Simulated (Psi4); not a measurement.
# FNO-CCSD(T)/cc-pVDZ (occ tolerance 1e-06, sweep point 6) run of CH3AlO (Al(CO)H3)

Aim: the energy change on altering one bond length of CH3AlO (Al(CO)H3) at FNO-CCSD(T)/cc-pVDZ (occ tolerance 1e-06, sweep point 6), from 2 runs. The job is set up through a Python script.

The calculation is run with Psi4 1.11.

### 1 The system as given

CH3AlO: 6 atoms, total charge 0, spin state singlet. SMILES: `[H][Al]([H])([H])<-[C-]#[O+]`. Geometry: a GFN2-xTB relaxation, a rough one for these elements and not checked as a minimum.

Bond lengths: Al1–C2 2.094 Å, C2–O3 1.126 Å, Al1–H4 1.577 Å, Al1–H5 1.545 Å, Al1–H6 1.577 Å. Angles: Al1–C2–O3 141.2°, C2–Al1–H4 78.4°, C2–Al1–H5 133.6°, C2–Al1–H6 78.3°, H4–Al1–H5 118.1°, H4–Al1–H6 119.8°, H5–Al1–H6 118.1°.

### 2 A single-point energy at FNO-CCSD(T)/cc-pVDZ (occ tolerance 1e-06, sweep point 6)

Contents of job.py:

```python
import psi4

psi4.set_memory(1600000000)
psi4.set_num_threads(1)
psi4.set_output_file('output.dat', False)

mol = psi4.geometry("""
0 1
Al    -0.199510    -0.012510    -0.765670
C      0.178800     0.454460     1.239830
O      0.582630    -0.003390     2.185370
H      1.364860    -0.193790    -0.688020
H     -0.782320     0.784950    -1.953560
H     -1.144460    -1.029730    -0.017950
symmetry c1
""")

options = {'basis': 'cc-pVDZ', 'puream': True, 'scf_type': 'pk', 'num_frozen_docc': 7, 'occ_tolerance': 1e-06}
psi4.set_options(options)

e = psi4.energy('fno-ccsd(t)', molecule=mol)
print(f'total energy {e:.8f} hartree = {e * 27.211386:.5f} eV')
```

The run is started by

```
python job.py
```

output.dat:

```text
[...]
  Running in c1 symmetry.
[...]
  Nuclear repulsion =   81.517240259074100
[...]
  Multiplicity = 1
[...]
  Nalpha       = 15
  Nbeta        = 15
[...]
    Number of basis functions: 61
[...]
   @RHF iter   1:  -356.31592638688113   -1.03208e+00   4.45129e-03 ADIIS/DIIS
[...]
   @RHF iter  12:  -356.36372808889416   -7.04858e-12   6.55523e-09 DIIS
[...]
    Orbital Energies [Eh]
    ---------------------
    Doubly Occupied:
       1A    -58.460395     2A    -20.713079     3A    -11.422834
       4A     -4.879709     5A     -3.195045     6A     -3.192755
       7A     -3.192054     8A     -1.566655     9A     -0.849964
      10A     -0.710794    11A     -0.679580    12A     -0.668763
      13A     -0.515443    14A     -0.428898    15A     -0.413118
[...]
  @RHF Final Energy:  -356.36372808889416
   => Energetics <=
    Nuclear Repulsion Energy =             81.5172402590741001
    One-Electron Energy =                -653.9837661500210970
    Two-Electron Energy =                 216.1027978020528337
    Total Energy =                       -356.3637280888941632
[...]
 Multipole Moments:
 ------------------------------------------------------------------------------------
     Multipole            Electronic (a.u.)      Nuclear  (a.u.)        Total (a.u.)
 ------------------------------------------------------------------------------------
 L = 1.  Multiply by 2.5417464519 to convert [e a0] to [Debye]
 Dipole X            :          0.5112614           -0.5186576           -0.0073962
 Dipole Y            :          1.0203239           -0.5500844            0.4702395
 Dipole Z            :          3.1957378           -2.6358589            0.5598789
 Magnitude           :                                                    0.7311937
[...]
      * MP2 total energy:                   -356.741135083183
[...]
      * MP2 total energy:                   -356.741135083183
[...]
      * MP3 total energy:                   -356.756134373258
[...]
      * CCSD total energy:                  -356.769613159238
[...]
      * CCSD(T) total energy                -356.783239621432
[...]
```

On the terminal:

```text
total energy -356.78323962 hartree = -9708.56645 eV
```

Wall time 5.4 s (1 thread of AMD EPYC 9R45 (Zen 5), shared host); peak memory 0.3 GiB.

### 3 The distorted shape, same level

Contents of run.py:

```python
import psi4

psi4.set_memory(1600000000)
psi4.set_num_threads(1)
psi4.set_output_file('run.log', False)

molecule = psi4.geometry("""
Al    -0.388662    -0.245991    -1.768403
C      0.178800     0.454460     1.239830
O      0.582630    -0.003390     2.185370
H      1.175708    -0.427271    -1.690753
H     -0.971472     0.551469    -2.956293
H     -1.333612    -1.263211    -1.020683
units angstrom
symmetry c1
""")

psi4.set_options(dict(basis='cc-pVDZ', reference='rhf', puream=True, scf_type='pk', num_frozen_docc=7, occ_tolerance=1e-06))

E = psi4.energy('fno-ccsd(t)')
print(f'total energy {E:.8f} hartree = {E * 27.211386:.5f} eV')
```

The run is started by

```
python run.py
```

run.log:

```text
[...]
  Running in c1 symmetry.
[...]
  Nuclear repulsion =   68.607174183529537
[...]
  Multiplicity = 1
[...]
  Nalpha       = 15
  Nbeta        = 15
[...]
    Number of basis functions: 61
[...]
   @RHF iter   1:  -356.33612664036491   -1.36858e+00   4.55665e-03 DIIS/ADIIS
[...]
   @RHF iter  11:  -356.37955804215829   -2.21689e-12   5.17151e-09 DIIS
[...]
    Orbital Energies [Eh]
    ---------------------
    Doubly Occupied:
       1A    -58.472551     2A    -20.690521     3A    -11.390192
       4A     -4.890018     5A     -3.204879     6A     -3.202212
       7A     -3.201920     8A     -1.544117     9A     -0.821105
      10A     -0.654585    11A     -0.654069    12A     -0.595902
      13A     -0.553382    14A     -0.426974    15A     -0.426235
[...]
  @RHF Final Energy:  -356.37955804215829
   => Energetics <=
    Nuclear Repulsion Energy =             68.6071741835295370
    One-Electron Energy =                -628.5161420241533961
    Two-Electron Energy =                 203.5294097984655934
    Total Energy =                       -356.3795580421582372
[...]
 Multipole Moments:
 ------------------------------------------------------------------------------------
     Multipole            Electronic (a.u.)      Nuclear  (a.u.)        Total (a.u.)
 ------------------------------------------------------------------------------------
 L = 1.  Multiply by 2.5417464519 to convert [e a0] to [Debye]
 Dipole X            :          0.6649618           -0.6902837           -0.0253219
 Dipole Y            :          1.1135777           -0.7619321            0.3516456
 Dipole Z            :          3.8892255           -3.5456834            0.3435421
 Magnitude           :                                                    0.4922570
[...]
      * MP2 total energy:                   -356.746714395989
[...]
      * MP2 total energy:                   -356.746714395989
[...]
      * MP3 total energy:                   -356.763705308996
[...]
      * CCSD total energy:                  -356.777788338105
[...]
      * CCSD(T) total energy                -356.789969897071
[...]
```

Standard output:

```text
total energy -356.78996990 hartree = -9708.74959 eV
```

It took 5.1 s on 1 thread of AMD EPYC 9R45 (Zen 5), shared host; peak memory 0.3 GiB.

### 4 Results

Level: FNO-CCSD(T)/cc-pVDZ (occ tolerance 1e-06, sweep point 6), 7 core orbitals frozen.

| quantity | value |
| --- | --- |
| first shape: total energy | -356.78324 Eh |
| first shape: HOMO energy (Hartree–Fock orbitals) | -11.24 eV |
| first shape: LUMO energy (Hartree–Fock orbitals) | 2.22 eV |
| first shape: HOMO–LUMO gap (Hartree–Fock orbitals) | 13.46 eV |
| first shape: correlation energy (7 core orbitals frozen) | -419.5 mEh |
| first shape: (T) correction | -13.63 mEh |
| first shape: T1 diagnostic | 0.018 |
| distorted shape: total energy | -356.78997 Eh |
| distorted shape: HOMO energy (Hartree–Fock orbitals) | -11.60 eV |
| distorted shape: LUMO energy (Hartree–Fock orbitals) | 1.33 eV |
| distorted shape: HOMO–LUMO gap (Hartree–Fock orbitals) | 12.93 eV |
| distorted shape: correlation energy (7 core orbitals frozen) | -410.4 mEh |
| distorted shape: (T) correction | -12.18 mEh |
| distorted shape: T1 diagnostic | 0.016 |
| energy change with the Al1–C2 bond stretched from 2.094 to 3.140 Å | -0.183 eV |

With the Al1–C2 bond stretched from 2.094 to 3.140 Å the energy falls by 0.18 eV (4.2 kcal/mol). The first shape isn't relaxed at this level, so the change isn't measured from a minimum. The triples (first shape) make up 3.2 % of the correlation energy. The triples (distorted shape) make up 3.0 % of the correlation energy.
